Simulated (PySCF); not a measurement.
## Electronic absorption of C4H11OP

Species: C₄H₁₁OP.
SMILES: `COCCPC`

The calculation used TDDFT PBE0/def2-SVPD, vertical, gas phase, core orbitals frozen in the response (PySCF 2.14.0, density-fitted response routines). One conformer (not necessarily the lowest) at the GFN2-xTB geometry, without solvent, vibrations or thermal averaging. Torsions of this conformer, `[CH3:1][O:2][CH2:3][CH2:4][PH:5][CH3:6]`: C1–O2–C3–C4 -171°, O2–C3–C4–P5 33°, C3–C4–P5–C6 -96°.

Task: What does the calculation give for the low-lying excited states?

Result: 

```json
{"state": "S1", "E (eV)": "6.12", "E (hartree)": "0.2251", "f": "0.013", "main configurations (H = HOMO, L = LUMO)": "H→L (88%)"}
{"state": "S2", "E (eV)": "6.26", "E (hartree)": "0.2301", "f": "0.076", "main configurations (H = HOMO, L = LUMO)": "H→L+1 (95%)"}
{"state": "S3", "E (eV)": "6.55", "E (hartree)": "0.2405", "f": "0.038", "main configurations (H = HOMO, L = LUMO)": "H→L+2 (89%)"}
{"state": "S4", "E (eV)": "7.01", "E (hartree)": "0.2576", "f": "0.092", "main configurations (H = HOMO, L = LUMO)": "H→L+4 (83%)"}
{"state": "S5", "E (eV)": "7.17", "E (hartree)": "0.2634", "f": "0.067", "main configurations (H = HOMO, L = LUMO)": "H→L+3 (71%), H→L+5 (13%), H→L+4 (9%)"}
{"state": "S6", "E (eV)": "7.26", "E (hartree)": "0.2667", "f": "0.014", "main configurations (H = HOMO, L = LUMO)": "H→L+5 (73%), H→L+3 (16%)"}
{"state": "S7", "E (eV)": "7.31", "E (hartree)": "0.2686", "f": "0.026", "main configurations (H = HOMO, L = LUMO)": "H-1→L (88%)"}
{"state": "S8", "E (eV)": "7.64", "E (hartree)": "0.2809", "f": "0.028", "main configurations (H = HOMO, L = LUMO)": "H→L+6 (56%), H-1→L+1 (36%)"}
```

Triplets (Tamm–Dancoff): T1 5.29 eV, H→L+1 (76%); T2 5.58 eV, H→L+2 (31%), H→L (26%), H→L+3 (22%); T3 6.11 eV, H→L (63%), H→L+3 (12%), H→L+4 (10%).

The lowest singlet lies at 6.12 eV (202 nm, ultraviolet) and is weak; its leading configuration is HOMO→LUMO (88%). The strongest level in the table is S4 at 7.01 eV (177 nm, f = 0.092). Löwdin shares by element: HOMO phosphorus 58%, carbon 19% or more, oxygen 8% (atoms not listed hold the other 15%); LUMO carbon 40% or more, hydrogen 8% or more (atoms not listed hold the other 52%). Of the 8 states listed, 8 reach f = 0.01 and none stays under 0.0005. Weighted by f, the mean energy of these states is 6.88 eV. The listed states span 1.52 eV, and the widest gap between neighbours is 0.47 eV (S3 to S4). Singlets were solved by full linear response, triplets in the Tamm–Dancoff approximation.

Cost: the TDDFT PBE0/def2-SVPD run behind this (17 atoms in its input) took 88 s (wall time) on one thread (processor not recorded).
